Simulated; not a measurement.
A calculation on zinc-blende MgS (metastable phase) returned lattice constant a 5.743 Å, cohesive energy 3.48 eV/atom.

### Question
Which level of theory produced these numbers?
A. PBEsol
B. PBE
C. revPBE
D. PBEsol-D3(BJ)

### Answer
C, revPBE

The others give: PBE 5.697 Å, 3.71 eV/atom; PBEsol-D3(BJ) 5.598 Å, 4.20 eV/atom; PBEsol 5.652 Å, 3.95 eV/atom.

Unless a cell is named, each level is at its own relaxed cell (PBE 23.12, PBEsol 22.57, PBEsol-D3(BJ) 21.93, revPBE 23.68 Å³/atom).

The program's density-functional and Hartree–Fock values are scalar-relativistic unless marked +SOC, with PAW data made under PBE.
